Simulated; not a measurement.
C4H6, SMILES `[CH2]C([CH2])=C` (charge 0, multiplicity 3).

Cartesian coordinates (Å):
SMILES: [CH2]C([CH2])=C
```xyz
10

C      1.3049     0.2647     0.4615
C      0.0000     0.0000     0.0000
C     -0.4944    -1.3196     0.0032
C     -0.8105     1.0550    -0.4648
H      1.7007     1.2705     0.4661
H      1.9405    -0.5320     0.8217
H      0.1131    -2.1411     0.3562
H     -1.4926    -1.5412    -0.3472
H     -0.4479     2.0732    -0.4745
H     -1.8137     0.8706    -0.8223
```
Charge 0, spin multiplicity 3.

Give the CASSCF energy and the corrected energy for frozen-core SC-NEVPT2@CASSCF(2e,2o)/cc-pVTZ // B3LYP-D3(BJ)/def2-TZVP.


- CASSCF energy = -154.9210 Ha
- corrected energy = -155.5615 Ha
